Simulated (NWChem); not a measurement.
**CHClF2 (difluorochloromethane) at CCSD/6-31G(d) (spherical functions, scan kind bond)**

We compute an energy scan of CHClF2 (difluorochloromethane). 

The calculation is run with NWChem 7.3.0.

## Step 1: The molecule

CHClF2 has 5 atoms, charge 0, and is taken as a singlet. SMILES: `FC(F)Cl`. The start is not the relaxed shape.

Bond lengths: F1–C2 1.334 Å, C2–F3 1.334 Å, C2–Cl4 1.763 Å, C2–H5 0.927 Å. Angles: F1–C2–F3 108.3°, F1–C2–Cl4 109.7°, F3–C2–Cl4 109.7°, F1–C2–H5 110.0°, F3–C2–H5 110.0°, Cl4–C2–H5 109.0°.

## Step 2: An energy scan at CCSD/6-31G(d) (spherical functions, scan kind bond)

Contents of mymol.nw:

```
start mymol
title "CHClF2"
memory stack 880 mb heap 220 mb global 1100 mb

geometry noautosym nocenter noautoz
  F      0.107721    -0.420597     1.236912
  C      0.178221     0.171103     0.042912
  F      0.913021    -0.598397    -0.762288
  Cl    -1.442179     0.356403    -0.626188
  H      0.568600     1.007800     0.125800
end

basis spherical bse
  * library 6-31G*
end

scf
  thresh 1e-08
  maxiter 80
  print low
end

ccsd
  freeze core 8
  maxiter 150
end

task ccsd energy

geometry units angstroms noautosym nocenter noautoz
  F     0.039078   -0.567719    1.222338
  C     0.109578    0.023981    0.028338
  F     0.844378   -0.745519   -0.776862
  Cl   -1.510822    0.209281   -0.640762
  H     0.568600    1.007800    0.125800
end

task ccsd energy

geometry noautosym nocenter noautoz
  F     -0.029986    -0.715743     1.207674
  C      0.040514    -0.124043     0.013674
  F      0.775314    -0.893543    -0.791526
  Cl    -1.579886     0.061257    -0.655426
  H      0.568600     1.007800     0.125800
end

task ccsd energy

geometry units angstrom noautosym nocenter noautoz
  F     -0.121791    -0.912507     1.188181
  C     -0.051291    -0.320807    -0.005819
  F      0.683509    -1.090307    -0.811019
  Cl    -1.671691    -0.135507    -0.674919
  H      0.568600     1.007800     0.125800
end

task ccsd energy

geometry noautosym nocenter noautoz
  F    -0.236757   -1.158913    1.163771
  C    -0.166257   -0.567213   -0.030229
  F     0.568543   -1.336713   -0.835429
  Cl   -1.786657   -0.381913   -0.699329
  H     0.568600    1.007800    0.125800
end

task ccsd energy

geometry units angstrom noautosym nocenter noautoz
  F    -0.374463   -1.454059    1.134532
  C    -0.303963   -0.862359   -0.059468
  F     0.430837   -1.631859   -0.864668
  Cl   -1.924363   -0.677059   -0.728568
  H     0.568600    1.007800    0.125800
end

task ccsd energy

geometry units angstrom noautosym nocenter noautoz
  F    -0.558072   -1.847586    1.095547
  C    -0.487572   -1.255886   -0.098453
  F     0.247228   -2.025386   -0.903653
  Cl   -2.107972   -1.070586   -0.767553
  H     0.568600    1.007800    0.125800
end

task ccsd energy

geometry noautosym nocenter noautoz
  F     -0.787583    -2.339496     1.046816
  C     -0.717083    -1.747796    -0.147184
  F      0.017717    -2.517296    -0.952384
  Cl    -2.337483    -1.562496    -0.816284
  H      0.568600     1.007800     0.125800
end

task ccsd energy
```

Command:

```sh
$ nwchem mymol.nw > mymol.out
```

Standard output:

```text
Northwest Computational Chemistry Package (NWChem) 7.3.0
             --------------------------------------------------------

           Job information
           ---------------

    nwchem branch   = 7.3.0
    use scalapack   = T
    input           = mymol.nw
    prefix          = mymol.
    data base       = ./mymol.db
    status          = startup
    nproc           =        1

           Memory information
           ------------------

    heap     =     28835840 doubles =      220.0 Mbytes
    stack    =    115343357 doubles =      880.0 Mbytes
    global   =    144179200 doubles =     1100.0 Mbytes (distinct from heap & stack)
    total    =    288358397 doubles =     2200.0 Mbytes
    verify   = yes
    hardfail = no

           Directory information
           ---------------------

  0 permanent = .
  0 scratch   = .

                                NWChem Input Module
                                -------------------

                                      CHClF2
                                      ------

 Scaling coordinates for geometry "geometry" by  1.889725989
 (inverse scale =  0.529177249)

                             Geometry "geometry" -> ""
                             -------------------------

 Output coordinates in angstroms (scale by  1.889725989 to convert to a.u.)

[... 107 lines left out ...]
      Two-electron energy =    435.982456424078
[... 62 lines left out ...]
 CCSD corr. energy:             -0.610313785406281
[... 121 lines left out ...]
 Nuclear repulsion energy =    168.409156992180
[... 47 lines left out ...]
             energy      energy      error      ampl     ampl      Block
[... 22 lines left out ...]
 SCS-CCSD correlation energy:            -0.759288925732227
[... 129 lines left out ...]
 MP2 Corr. energy:             -0.597160566278728
[... 25 lines left out ...]
             energy      energy      error      ampl     ampl      Block
[... 63 lines left out ...]
            Nuclear Dipole moment (a.u.)
[... 114 lines left out ...]
             energy      energy      error      ampl     ampl      Block
[... 127 lines left out ...]
         Total SCF energy =   -696.676969157347
[... 50 lines left out ...]
             energy      energy      error      ampl     ampl      Block
[... 11 lines left out ...]
 Reference energy:            -696.676969157346548
[... 117 lines left out ...]
      Two-electron energy =    430.898995400388
[... 48 lines left out ...]
             energy      energy      error      ampl     ampl      Block
[... 13 lines left out ...]
 Total CCSD energy:           -697.274393933371243
[... 137 lines left out ...]
 Reference energy:           -696.556206237890819
[... 26 lines left out ...]
             energy      energy      error      ampl     ampl      Block
[... 23 lines left out ...]
 Total SCS-CCSD energy:                -697.405430715110469
[... 129 lines left out ...]
 Total MP2 energy:           -697.177808931516324
[... 23 lines left out ...]
 iter     correlation     delta       rms       T2     Non-T2      Main
             energy      energy      error      ampl     ampl      Block
                                                time     time      time
   1     -0.7171191332 -7.171D-01  1.903D-01     1.61     0.00     1.52
   2     -0.7119381907  5.181D-03  7.531D-02     1.61     0.00     1.53
   3     -0.7215299922 -9.592D-03  1.408D-02     1.61     0.00     1.53
[... 11 lines of this table left out ...]
  15     -0.7223591780 -1.932D-08  9.327D-07     1.62     0.00     1.54
                  *************converged*************

 -----------
 CCSD Energy
 -----------
 Reference energy:            -696.500388997945720
 CCSD corr. energy:             -0.722359178019430
 Total CCSD energy:           -697.222748175965194

 --------------------------------
 Spin Component Scaled (SCS) CCSD
 --------------------------------
 Same spin contribution:                 -0.148146828868434
 Same spin scaling factor:                1.130000000000000
 Opposite spin contribution:             -0.574212349150996
 Opposite spin scaling fact.:             1.270000000000000
 SCS-CCSD correlation energy:            -0.896655600043096
 Total SCS-CCSD energy:                -697.397044597988838

 routine      calls  cpu(0)   cpu-min  cpu-ave  cpu-max   i/o
 aoccsd          1     0.01     0.01     0.01     0.01    0.00
 iterdrv         1     0.01     0.01     0.01     0.01    0.00
 pampt          15     0.06     0.06     0.06     0.06    0.00
[... 9 lines of this table left out ...]
 Total                23.89    23.89    23.89    23.89    0.00

 Task  times  cpu:       30.1s     wall:       30.1s
 Total times  cpu:      219.9s     wall:      219.9s
```

Run time: 3.7 min. Hardware: 1 thread of AMD EPYC 9R45 (Zen 5), shared host; peak memory 0.16 GiB.

The scan, from its lowest point:

| H5–C2 (Å) | energy (kJ/mol) |
| --- | --- |
| 0.927 | 63.5 |
| 1.090 | 0.0 |
| 1.254 | 32.9 |
| 1.472 | 123.3 |
| 1.745 | 238.8 |
| 2.072 | 345.8 |
| 2.508 | 432.8 |
| 3.053 | 481.4 |
